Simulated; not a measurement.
**C$_{2}$, quintet: the ladder up to full CI**

Geometry: that of the C2, triplet, kept fixed. The triplet lies 4.1 eV lower here.

| atom | x (Å) | y (Å) | z (Å) |
| --- | --- | --- | --- |
| C | 0.0000 | 0.0000 | 0.0000 |
| C | 0.0000 | 0.0000 | 1.3014 |

Basis 6-31G. Only valence electrons are correlated (noble-gas cores frozen), which leaves 8 electrons in 16 orbitals. Prefix R: restricted or restricted open-shell reference; prefix U: unrestricted. Active spaces: valence = (8e, 8o) chosen from the atoms' valence shells.

Full CI is exact within this basis and frozen core; it isn't the basis-set limit. The frozen core follows each run's orbitals, which can shift R against U totals by a few meV.

Coupled cluster chose its determinant by a search with trial CCSD, here up to 0.46 eV above the lowest Hartree–Fock solution of its kind, and MP2 stands on that determinant too. The determinant fills πx and πy unequally, so it is a mixture of Σ and Δ, which weighs on every level built on one determinant.

The UHF ⟨S²⟩ is 6.166, the ⟨S²⟩ of the determinant under UCCSD is 6.003 and the T1 diagnostic (RCCSD) is 0.0139. The largest doubles amplitude (RCCSD) is 0.575 and the T1 diagnostic (UCCSD) is 0.0132.

```csv
level,E − E(full CI) (kcal/mol),share of correlation (%),wall time
RMP2,39.95,58.10,–
UMP2,39.91,58.14,–
RCCSD*,10.34,89.16,–
UCCSD*,10.21,89.29,–
RCCSD(T)*,2.00,97.90,1.8 s
UCCSD(T)*,1.99,97.91,1.9 s
BCCD(T)*,1.91,97.99,2 s
RCCSDT*,-0.04,100.05,–
UCCSDT*,-0.07,100.07,–
RCCSDT(Q)*,-0.39,100.41,5.5 s
UCCSDT(Q)*,-0.41,100.43,5 s
RCCSDTQ*,0.01,99.99,33 s
UCCSDTQ*,-0.01,100.01,31 s
CASSCF (valence space),28.54,70.06,–
NEVPT2 (valence space),7.62,92.01,0.9 s
MRCISD (valence space),0.98,98.97,–
MRCISD+Q (valence space),0.36,99.62,2 s
```

An asterisk marks runs whose energy the program itself flagged as in doubt.

The correlation energy at full CI, counted from the determinant under the R cluster runs, is -4.134 eV. That run took 19 s on 1 thread of Arm Neoverse N1, shared host over 119,872 determinants.

Run but not shown, since their state, orbitals or frozen core can't be matched to the reference's or they repeat it: RHF, UHF, CISD, CISDTQ.

Times hold each run's SCF and search for its determinant on a shared host, so for small cases they say little of a method's own cost; they ran on 1 thread of Arm Neoverse N1.

Not variational, and here over 5 meV under the exact energy: RCCSDT(Q), UCCSDT(Q).

The full-CI state has the irrep Ag of D2h, in the program's axes (one component, if the state is degenerate).

Natural occupations of full CI about the gap: 1.969 1.409 1.409 1.026 0.972 0.581 0.581 0.020 0.006 0.006; effectively unpaired electrons, Σ n²(2−n)², 4.75. No single determinant describes this state well, so single-reference rows can miss without a flag.
